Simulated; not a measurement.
Results of PBE0 (plane waves, PAW) for rock-salt MgSe.

Numerical settings: plane-wave cutoff 500 eV, 8×8×8 k mesh, gaussian smearing 0.02 eV, scalar-relativistic PAW data made under PBE.

The cell is the one relaxed with r²SCAN: a = b = c = 5.4721 Å, α = β = γ = 90.00°.

Question: What does this level give for the band gap?

Answer: 
- band gap = 3.34 eV (on the SCF k mesh)

Note: cell and atoms aren't relaxed at this level (pressure -0.2 GPa).

Spin–orbit coupling is not included.

The result took very roughly 80 core-seconds.
